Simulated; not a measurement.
`CC(C)N` → `[CH2]` (triplet) + `CCN`  (formal loss of a carbene)

Computed with an electronic-structure code on PBE0-D4/def2-TZVP structures; ΔE is electronic, products minus reactants. CCSD(T)/CBS adds triple-zeta CCSD(T) − MP2 to the extrapolated MP2 energy (def2 sets, frozen cores). This one scheme is used for every species. DFT in def2-TZVPP. B3LYP here is the variant with VWN-RPA as its local correlation; programs differ in this. HSE06 is defined as in plane-wave codes. Triplets are unrestricted, without spin–orbit coupling. Each species was taken in one conformer, which may not be the lowest.

| level | ΔE (kcal/mol) | difference from CCSD(T)/CBS |
| --- | --- | --- |
| PBE-D4 | 107.7 | 0.4 |
| revPBE-D4 | 104.9 | -2.4 |
| BLYP-D4 | 104.3 | -3.0 |
| r2SCAN-D4 | 101.4 | -5.9 |
| B97M-V | 107.1 | -0.2 |
| PBE0-D4 | 105.9 | -1.4 |
| B3LYP-D4 | 104.6 | -2.7 |
| r2SCANh-D4 | 101.0 | -6.3 |
| HSE06-D4 | 105.9 | -1.4 |
| BHLYP-D4 | 102.1 | -5.2 |
| CAM-B3LYP-D4 | 106.0 | -1.3 |
| ωB97X-V | 109.3 | 2.0 |
| ωB97M-V | 107.5 | 0.2 |
| B2PLYP | 104.2 | -3.1 |
| PBE-QIDH | 106.1 | -1.2 |
| PBE | 106.0 | -1.3 |
| revPBE | 99.2 | -8.1 |
| BLYP | 100.5 | -6.8 |
| r2SCAN | 100.9 | -6.4 |
| PBE0 | 104.4 | -2.9 |
| B3LYP | 101.8 | -5.5 |
| r2SCAN0 | 100.0 | -7.3 |
| HSE06 | 104.6 | -2.7 |
| BHLYP | 100.2 | -7.1 |
| RPA@PBE/def2-TZVPP | 103.0 | -4.3 |
| HF/def2-SVP | 72.7 | -34.6 |
| MP2/def2-SVP | 105.8 | -1.5 |
| CCSD/def2-SVP | 101.3 | -6.0 |
| CCSD(T)/def2-SVP | 103.4 | -3.9 |
| HF/def2-TZVPP | 71.0 | -36.3 |
| MP2/def2-TZVPP | 108.0 | 0.7 |
| SCS-MP2/def2-TZVPP | 107.7 | 0.4 |
| CCSD/def2-TZVPP | 101.8 | -5.5 |
| CCSD(T)/def2-TZVPP | 104.6 | -2.7 |
| HF/def2-QZVPP | 71.1 | -36.2 |
| MP2/def2-QZVPP | 109.6 | 2.3 |
| SCS-MP2/def2-QZVPP | 109.6 | 2.3 |
| HF/CBS(def2) | 71.1 | -36.2 |
| MP2/CBS(def2) | 110.7 | 3.4 |
| CCSD/CBS(def2) | 104.5 | -2.8 |
| CCSD(T)/CBS | 107.3 | 0 |

Largest T1 diagnostic among the species: 0.011.

The D4 term adds +2.8 kcal/mol with B3LYP and +1.5 kcal/mol with PBE0; it sums over pairs of atoms, weighted by their polarisabilities, and B3LYP, whose exchange is more repulsive, gets the larger term. Leaving LDA and LC-ωPBE aside and taking each functional with its dispersion term where it has one, the values, not all of them listed here, spread over 8.8 kcal/mol, from r2SCAN0-D4 to ωB97X-V. LDA lies +18.9 kcal/mol from PBE without D4.

CCSD(T)/CBS has its own doubt, a few kJ/mol and more with outer-core shells, so smaller differences from it don't rank the levels.

Wall-clock times of runs on species here (3 to 13 atoms): revPBE-D4/def2-TZVPP single point (3 runs), 0.46 to 1.8 s each on 2 to 4 threads; PBE-D4/def2-TZVPP single point (3 runs), 0.5 to 2.1 s each on 2 to 4 threads; B3LYP-D4/def2-TZVPP single point (3 runs), 0.66 to 3.4 s each on 2 to 4 threads; r2SCAN-D4/def2-TZVPP single point (3 runs), 0.91 to 3.8 s each on 2 to 4 threads; CCSD(T)/def2-QZVPP single point, 5.5 s on 2 threads; PBE0-D4/def2-TZVP vibrational analysis (3 runs), 1.9 s to 1.7 min each on 2 to 4 threads. They ran on AMD EPYC 7R13 or Arm Neoverse V2 (where recorded). Some hosts were shared, so the times are rough. The program was a development build.
